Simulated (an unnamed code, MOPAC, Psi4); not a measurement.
Pair of molecules: CH4 (SMILES C) (first 5 atoms) with CH4 (SMILES C); geometry from B3LYP-D3(BJ)/def2-TZVP, rigid monomers moved along the line of their centres of mass till C1···C6 is 4.23 Å.
(charge 0, multiplicity 1):
```xyz
10

C      0.042    -0.112     0.065
H     -0.064    -1.093     0.525
H      0.079    -0.219    -1.018
H     -0.807     0.511     0.341
H      0.962     0.354     0.416
C     -0.055     0.146     4.285
H     -0.271     1.109     3.826
H     -0.806    -0.579     3.975
H      0.929    -0.194     3.966
H     -0.071     0.247     5.370
```

Monomers are frozen at their geometry in the pair; levels with a basis set take the counterpoise correction.

Frozen-core correlation. The state that PM7 reach isn't checked; PM7 holds dispersion and hydrogen-bond terms.

Programs: the unnamed code with Gaussian orbitals; MOPAC for PM7 (differences of heats of formation); Psi4 for SAPT.

Task: Predict the interaction energy from PM7.

Result: -0.4 kcal/mol
